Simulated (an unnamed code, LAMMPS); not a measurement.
## How the equilibrium lattice constant a of Si (P6₃/mmc, No. 194; start mp-165; another form than the element's usual one) moves with the method

No measured value is used here.

Q: Put these levels in order of the equilibrium lattice constant a that they give for Si (P6₃/mmc, No. 194; start mp-165; another form than the element's usual one), smallest first: PBE (unnamed code), PBE-D4 (unnamed code), SNAP Si_Zuo_JPCA2020.snap (LAMMPS).

A: PBE-D4 (3.815 Å), PBE (3.851 Å), SNAP Si_Zuo_JPCA2020.snap (3.895 Å)

SNAP Si_Zuo_JPCA2020.snap, PBE-D4, PBE: the relaxation could not lower the start's symmetry, so the cell can be a saddle point above a distorted one. The unnamed code's density-functional and Hartree–Fock values are scalar-relativistic unless marked +SOC, with PAW data made under PBE.

Machine-learned potentials (SNAP Si_Zuo_JPCA2020.snap) are trained on DFT data, which may include these solids.

A start named mp-… is a Materials Project structure, which can be a computed phase never made.
